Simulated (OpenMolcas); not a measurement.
# A workflow on doublet LiH+

Aim: the energy (ROHF/6-31G**), then the energy (CASSCF(3,3)/6-31G**), then a single-point energy (CASPT2(3,3)/6-31G**), then the energy (SC-NEVPT2(3,3)/6-31G**), then a single-point energy (MRCI(3,3)/6-31G**) of doublet LiH+. 

The calculation is run with OpenMolcas 26.06.

1 further run of the same task is left out (set aside as unsound or not needed).

**1. The molecule**

LiH+: 2 atoms, total charge +1, spin state doublet. SMILES of the parent species: `[LiH]`. The bond length is the one measured for the parent species. That shape belongs to the parent species and isn't relaxed for this state.

Bond lengths: Li1–H2 1.596 Å.

**2. The energy at ROHF/6-31G(d,p) (spherical functions) (run 1)**

The input, struct.xyz:

```xyz
2

Li     0.000000     0.000000     0.000000
H      0.000000     0.000000     1.595700
```

The input, step1.inp:

```
&GATEWAY
BASLIB=$CurrDir
COORD=struct.xyz
BASIS=6-31Gss
GROUP=NoSym
&SEWARD
&SCF
UHF
CHARGE=1
SPIN=2
SCRAMBLE=0.25
PRORBITALS=1 1
&RASSCF
FILEORB=$Project.UnaOrb
SPIN=2
NACTEL=1 0 0
INACTIVE=1
RAS2=1
OUTORBITALS=Canonical
ORBLISTING=Nothing
```

The basis set 6-31G** is read from a file made from the Basis Set Exchange's data (not shown).

Launch:

```console
export MOLCAS_MEM=1860
pymolcas step1.inp > step1.log
```

Standard output:

```text
--- Start Module: gateway ---
[...]
--- Stop Module: gateway /rc=_RC_ALL_IS_WELL_ ---
[...]
      Basis functions           19
[...]
--- Start Module: scf ---
[...]
       Convergence after  10 Iterations
[...]
::    Total SCF energy                                 -7.7225351913
[...]
      Total spin, S                                     0.5000009680
[...]
--- Stop Module: scf /rc=_RC_ALL_IS_WELL_ ---
[...]
--- Start Module: rasscf ---
[...]
      Number of active orbitals                  1
[...]
      Spin quantum number                      0.5
[...]
      Active orbitals                            1
[...]
      Number of CSFs                             1
[...]
      Number of root(s) required                 1
[...]
      Convergence after  5 iterations
[...]
      printout of CI-coefficients larger than  0.05 for root  1
      energy=      -7.722532
      conf/sym  1     Coeff  Weight
             1  u   1.00000 1.00000
      Natural orbitals and occupation numbers for root  1
      sym 1:   1.000000
      ************************************************************************************************************************
      *                                                    Final results                                                     *
[...]
::    RASSCF root number  1 Total energy:     -7.72253220
[...]
      Total electronic charge=    3.000000
      Total            charge=    1.000000
[...]
      Dipole Moment (debye):
      Origin of the operator (angstrom)=    0.0000    0.0000    0.2004
                   X=  5.0403E-07               Y=  7.9154E-07               Z= -6.0936E-01           Total=  6.0936E-01
      Center of Charge (angstrom)
[...]
--- Stop Module: rasscf /rc=_RC_ALL_IS_WELL_ ---
[...]
```

Run time: 4.2 s. Hardware: 1 thread of Intel Xeon Platinum 8259CL at 2.50GHz (Skylake/Cascade Lake), shared host; peak memory 0.37 GiB.

**3. A single-point energy at CASSCF(3,3)/6-31G(d,p) (spherical functions) (run 2)**

struct.xyz is that of step 2.

The input, step2.inp:

```
>>> EXPORT MOLCAS_PRINT=2

&GATEWAY
  BasLib=$CurrDir
  Coord=struct.xyz
  Basis=6-31Gss
  Group=NoSym

&SEWARD

&RASSCF
  FileOrb=$CurrDir/step1.RasOrb
  Spin=2
  Nactel=3 0 0
  Inactive=0
  Ras2=3
  OrbListing=Nothing
  OrbAppear=Compact
```

The basis set 6-31G** is read from a file made from the Basis Set Exchange's data (not shown).

Launch:

```console
export MOLCAS_MEM=1860
pymolcas step2.inp > step2.log
```

Standard output:

```text
--- Start Module: gateway ---
[...]
--- Stop Module: gateway /rc=_RC_ALL_IS_WELL_ ---
--- Start Module: seward ---
[...]
      Basis functions           19
--- Stop Module: seward /rc=_RC_ALL_IS_WELL_ ---
[...]
--- Start Module: rasscf ---
[...]
      Number of active orbitals                  3
[...]
      Spin quantum number                      0.5
[...]
      Active orbitals                            3
[...]
      Number of CSFs                             8
[...]
      Number of root(s) required                 1
[...]
      Convergence after 13 iterations
[...]
      printout of CI-coefficients larger than  0.05 for root  1
      energy=      -7.722613
      conf/sym  111     Coeff  Weight
             1  2u0   0.99999 0.99999
      Natural orbitals and occupation numbers for root  1
      sym 1:   1.999973   1.000001   0.000027
      ************************************************************************************************************************
      *                                                    Final results                                                     *
[...]
::    RASSCF root number  1 Total energy:     -7.72261338
[...]
      Total electronic charge=    3.000000
      Total            charge=    1.000000
[...]
      Dipole Moment (debye):
      Origin of the operator (angstrom)=    0.0000    0.0000    0.2004
                   X= -9.7651E-11               Y= -1.5479E-10               Z= -6.0905E-01           Total=  6.0905E-01
      Center of Charge (angstrom)
[...]
--- Stop Module: rasscf /rc=_RC_ALL_IS_WELL_ ---
[...]
```

It took 3.3 s on 1 thread of Intel Xeon Platinum 8259CL at 2.50GHz (Skylake/Cascade Lake), shared host; peak memory 0.37 GiB.

**4. The energy at CASPT2(3,3)/6-31G(d,p) (spherical functions) (run 3)**

struct.xyz is that of step 3.

The input, step3.inp:

```
* HLi CASPT2
>>> EXPORT MOLCAS_PRINT=2

&GATEWAY
 BASLIB
 $CurrDir
 COORD
 struct.xyz
 BASIS
 6-31Gss
 GROUP
 NoSym

&SEWARD

&RASSCF
 FILEORB
 $CurrDir/step2.RasOrb
 SPIN
 2
 NACTEL
 3 0 0
 INACTIVE
 0
 RAS2
 3
 ORBLISTING
 Nothing
 ORBAPPEAR
 Compact

&CASPT2
 IMAGINARY
 0.1
 FROZEN
 0
```

The basis set 6-31G** is read from a file made from the Basis Set Exchange's data (not shown).

Launch:

```console
export MOLCAS_MEM=1860
pymolcas step3.inp > step3.log
```

Standard output:

```text
--- Start Module: gateway ---
[...]
--- Stop Module: gateway /rc=_RC_ALL_IS_WELL_ ---
[...]
      Basis functions           19
[...]
--- Start Module: rasscf ---
[...]
      Number of active orbitals                  3
[...]
      Spin quantum number                      0.5
[...]
      Active orbitals                            3
[...]
      Number of CSFs                             8
[...]
      Number of root(s) required                 1
[...]
      Convergence after  4 iterations
[...]
      printout of CI-coefficients larger than  0.05 for root  1
      energy=      -7.722613
      conf/sym  111     Coeff  Weight
             1  2u0   0.99999 0.99999
      Natural orbitals and occupation numbers for root  1
      sym 1:   1.999973   1.000001   0.000027
      ************************************************************************************************************************
      *                                                    Final results                                                     *
[...]
::    RASSCF root number  1 Total energy:     -7.72261338
[...]
      Total electronic charge=    3.000000
      Total            charge=    1.000000
[...]
      Dipole Moment (debye):
      Origin of the operator (angstrom)=    0.0000    0.0000    0.2004
                   X=  5.2544E-13               Y=  9.7323E-13               Z= -6.0905E-01           Total=  6.0905E-01
      Center of Charge (angstrom)
[...]
--- Stop Module: rasscf /rc=_RC_ALL_IS_WELL_ ---
--- Start Module: caspt2 ---
[...]
 ###    WARNING: User changed nr of frozen orbitals.                         ###
 ###############################################################################
[...]
      E2 (Variational):          -0.0001925981
      Total energy:              -7.7228059769
[...]
      Reference weight:           0.99996
[...]
::    CASPT2 Root  1     Total energy:     -7.72280598
[...]
--- Stop Module: caspt2 /rc=_RC_ALL_IS_WELL_ ---
[...]
```

Run time: 3.6 s. Hardware: 1 thread of Intel Xeon Platinum 8259CL at 2.50GHz (Skylake/Cascade Lake), shared host; peak memory 0.37 GiB.

**5. The energy at SC-NEVPT2(3,3)/6-31G(d,p) (spherical functions) (run 4)**

struct.xyz is that of step 4.

The input, step4.input:

```
&GATEWAY
BasLib
$CurrDir
Coord
struct.xyz
Basis
6-31Gss
Group
NoSym
&SEWARD
&RASSCF
FileOrb
$CurrDir/step2.RasOrb
Spin
2
Nactel
3 0 0
Inactive
0
Ras2
3
OrbListing
Nothing
OrbAppear
Compact
&CASPT2
SC-NEVPT2
Frozen
0
```

The basis set 6-31G** is read from a file made from the Basis Set Exchange's data (not shown).

Launch:

```console
export MOLCAS_MEM=1860
pymolcas step4.input > step4.log
```

Standard output:

```text
--- Start Module: gateway ---
[...]
--- Stop Module: gateway /rc=_RC_ALL_IS_WELL_ ---
[...]
      Basis functions           19
[...]
--- Start Module: rasscf ---
[...]
      Number of active orbitals                  3
[...]
      Spin quantum number                      0.5
[...]
      Active orbitals                            3
[...]
      Number of CSFs                             8
[...]
      Number of root(s) required                 1
[...]
      Convergence after  4 iterations
[...]
      printout of CI-coefficients larger than  0.05 for root  1
      energy=      -7.722613
      conf/sym  111     Coeff  Weight
             1  2u0   0.99999 0.99999
      Natural orbitals and occupation numbers for root  1
      sym 1:   1.999973   1.000001   0.000027
      ************************************************************************************************************************
      *                                                    Final results                                                     *
[...]
::    RASSCF root number  1 Total energy:     -7.72261338
[...]
      Total electronic charge=    3.000000
      Total            charge=    1.000000
[...]
      Dipole Moment (debye):
      Origin of the operator (angstrom)=    0.0000    0.0000    0.2004
                   X=  5.2544E-13               Y=  9.7323E-13               Z= -6.0905E-01           Total=  6.0905E-01
      Center of Charge (angstrom)
[...]
--- Stop Module: rasscf /rc=_RC_ALL_IS_WELL_ ---
--- Start Module: caspt2 ---
[...]
 ###    WARNING: User changed nr of frozen orbitals.                         ###
 ###############################################################################
[...]
      E2 (Variational):          -0.0001636301
[...]
      E2 (Variational):          -0.0001592248
      Total energy:              -7.7227726036
[...]
      Reference weight:           0.99997
[...]
::    SC-NEVPT2 Root  1     Total energy:     -7.72277260
[...]
--- Stop Module: caspt2 /rc=_RC_ALL_IS_WELL_ ---
[...]
```

It took 2.5 s on 1 thread of Intel Xeon Platinum 8259CL at 2.50GHz (Skylake/Cascade Lake), shared host; peak memory 0.37 GiB.

**6. The energy at MRCI(3,3)/6-31G(d,p) (spherical functions) (run 5)**

struct.xyz is that of step 5.

The input, step5.inp:

```
* HLi MRCI
&gateway
baslib=$CurrDir
coord=struct.xyz
basis=6-31Gss
group=NoSym
&seward
&rasscf
fileorb=$CurrDir/step2.RasOrb
spin=2
nactel=3 0 0
inactive=0
ras2=3
orblisting=Nothing
orbappear=Compact
&motra
lumorb
frozen=0
&guga
electrons=3
spin=2
inactive=0
active=3
ciall=1
&mrci
sdci
```

The basis set 6-31G** is read from a file made from the Basis Set Exchange's data (not shown).

Launch:

```console
export MOLCAS_MEM=1860
pymolcas step5.inp > step5.log
```

Standard output:

```text
--- Start Module: gateway ---
[...]
--- Stop Module: gateway /rc=_RC_ALL_IS_WELL_ ---
[...]
      Basis functions           19
[...]
      Number of active orbitals                  3
[...]
      Spin quantum number                      0.5
[...]
      Active orbitals                            3
[...]
      Number of CSFs                             8
[...]
      Number of root(s) required                 1
[...]
      Convergence after  4 iterations
[...]
      printout of CI-coefficients larger than  0.05 for root  1
      energy=      -7.722613
      conf/sym  111     Coeff  Weight
             1  2u0   0.99999 0.99999
      Natural orbitals and occupation numbers for root  1
      sym 1:   1.999973   1.000001   0.000027
      ************************************************************************************************************************
      *                                                    Final results                                                     *
[...]
::    RASSCF root number  1 Total energy:     -7.72261338
[...]
      Dipole Moment (debye):
      Origin of the operator (angstrom)=    0.0000    0.0000    0.2004
                   X=  5.2544E-13               Y=  9.7323E-13               Z= -6.0905E-01           Total=  6.0905E-01
      Center of Charge (angstrom)
[...]
      *** WARNING: Default frozen orbitals is overwritten by user input.
      *** Default values:   1
[...]
--- Start Module: guga ---
[...]
--- Stop Module: guga /rc=_RC_ALL_IS_WELL_ ---
--- Start Module: mrci ---
[...]
       (But an ACPF correction will be computed)
       USE THE DEFAULT ACPF G-VALUE GFAC=  0.66666666666666663
[...]
                      CI ENERGY:    -7.72281380
[...]
                ACPF CORRECTION:    -0.00000000
[...]
      Total electronic charge=    3.000000
      Total            charge=    1.000000
[...]
     ACPF CORRECTION:     -0.00000000
[...]
  CI State   1     Total energy:     -7.72281380     QDav:     -0.00000001     QACPF:     -0.00000000
[...]
--- Stop Module: mrci /rc=_RC_ALL_IS_WELL_ ---
[...]
```

Wall time 3.9 s (1 thread of Intel Xeon Platinum 8259CL at 2.50GHz (Skylake/Cascade Lake), shared host); peak memory 0.37 GiB.

**7. Outcome**

```
                                   quantity        value
          run 1, ROHF/6-31G**: total energy  -7.72253 Eh
   run 2, CASSCF(3,3)/6-31G**: total energy  -7.72261 Eh
   run 3, CASPT2(3,3)/6-31G**: total energy  -7.72281 Eh
run 4, SC-NEVPT2(3,3)/6-31G**: total energy  -7.72277 Eh
     run 5, MRCI(3,3)/6-31G**: total energy  -7.72281 Eh
```
